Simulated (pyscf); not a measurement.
Optimised with ωB97X-D3(BJ)/def2-SVP in PySCF.

Task: `[BH]=[PH]` + `[H][H]` → `[PH3]` + `[BH]` [singlet]
Surface: singlet. Broken: B–P, H–H. Formed: H–P, H–P. Give ΔE‡ and ΔE from ωB97M-D3(BJ)/def2-TZVP, relative to the separated reactants.

Result: ΔE‡ = 76.7 kcal/mol, ΔE = +55.4 kcal/mol. Zero-point energy shifts the barrier by +1.3 kcal/mol. It is a concerted two-bond exchange, with an imaginary mode of 1610i cm⁻¹. On the product side the descent ends in an adduct with a B–P contact, 20.3 kcal/mol under the separated species and 40.4 kcal/mol under the saddle at ωB97X-D3(BJ)/def2-TZVP. What is counted as broken (B–P) persists as a longer contact in the product adduct; parting that adduct is a step of its own. This is the saddle that the search found; another between the same sides may lie lower.
